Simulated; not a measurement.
Debugging a single point in a Gaussian basis of CH₅OSi, SMILES [CH2][SiH2]O (unnamed code's Python interface).

The script, `energy_ch5osi.py`:
```python
"""Electronic structure of the CH5OSi molecule."""

from pathlib import Path

import dft as az

geometry = (
    az.Crystal.molecule()
    .atom("C", (-0.8326, 0.4909, -0.7444))
    .atom("Si", (0.6084, 0.0305, 0.1153))
    .atom("O", (0.2048, -0.7388, 1.5168))
    .atom("H", (-0.9309, 0.2859, -1.801))
    .atom("H", (-1.6173, 1.1259, -0.2583))
    .atom("H", (1.4501, 1.2293, 0.4125))
    .atom("H", (1.3966, -0.9118, -0.7241))
    .atom("H", (-0.187, -1.5689, 1.4273))
)

model = (
    geometry.calculation()
    .basis(gaussian="def2-TZVPP")
    .functional("r2scan")
    .spin("collinear", total=1)
    .stress()
    .orbitals()
)
done = model.run(runs_dir="ch5osi_runs")
rep = done.report

for key in ("converged", "free_energy_ev", "reference_energy_ev", "n_frozen", "n_occupied", "n_virtual"):
    print(f"{key:22s} {rep[key]}")

lines = Path(rep["orbitals_path"]).read_text().splitlines()
field_of = lambda key: [line.split("=")[1].strip() for line in lines if line.startswith(key)]
orbitals = [(27.211386 * float(e), s, float(n)) for e, s, n in zip(field_of("Ene="), field_of("Spin="), field_of("Occup="))]
homo = max(e for e, _, n in orbitals if n > 0.5)
lumo = min(e for e, _, n in orbitals if n < 0.5)
print(f"HOMO {homo:.3f} eV, LUMO {lumo:.3f} eV, gap {lumo - homo:.3f} eV")
```

```console
$ python energy_ch5osi.py
Traceback (most recent call last):
  File "energy_ch5osi.py", line 27, in <module>
    done = model.run(runs_dir="ch5osi_runs")
  ...
dft.RefusalError: invalid value for `basis.gaussian`: such a run doesn't read output.stress; remove what it names
```
(Library frames cut from the traceback.)

What is wrong, and how is it mended?

The fault: a molecule has no stress. The change:

```diff
--- before
+++ after
@@ -23,3 +23,2 @@
     .spin("collinear", total=1)
-    .stress()
     .orbitals()
```

The mended script runs so:

```console
$ python energy_ch5osi.py
converged              True
free_energy_ev         -11041.829515063948
reference_energy_ev    -11041.829515063948
n_frozen               0
n_occupied             [17, 16]
n_virtual              [157, 158]
HOMO -6.344 eV, LUMO -3.261 eV, gap 3.083 eV
```

What to keep in mind:
- Total energies depend on the basis set; only differences at equal settings carry meaning.
- The geometry is a force-field or estimated start, not a minimum of this method, and the basis set is short of its limit.
- The run takes the species as open-shell (spin multiplicity 2), which needn't be its ground state.
- Levels such as HOMO and LUMO are orbital energies: with these approximate functionals they aren't the ionisation energy and electron affinity, and their gap isn't the fundamental gap.
- The whole script took 11 s on 1 thread of Arm Neoverse V1, on a shared host, peak memory 0.29 GiB.
